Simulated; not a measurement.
2H MoS2 was calculated with r²SCAN-D4 (plane waves, PAW).

Rigid layers of the crystal as relaxed at this level are moved apart or together:

| run | k mesh | layer repeat (Å) | energy against free layers (meV/Å²) | gap on the mesh (eV) |
|---|---|---|---|---|
| 1 | 12×12×4 | 5.845 | -14.42 | 0.684 |
| 2 | 12×12×4 | 5.995 | -18.29 | 0.838 |
| 3 | 12×12×4 | 6.145 | -19.90 | 0.980 |
| 4 | 12×12×4 | 6.345 | -19.94 | 1.135 |
| 5 | 12×12×4 | 6.645 | -17.79 | 1.287 |
| 6 | 12×12×4 | 7.145 | -12.94 | 1.466 |
| 7 | 12×12×2 | 8.145 | -6.12 | 1.645 |
| 8 | 12×12×2 | 10.145 | -1.64 | 1.727 |

The lowest energy of these points lies at a layer repeat of 6.34 Å.

Spin–orbit coupling is not included.
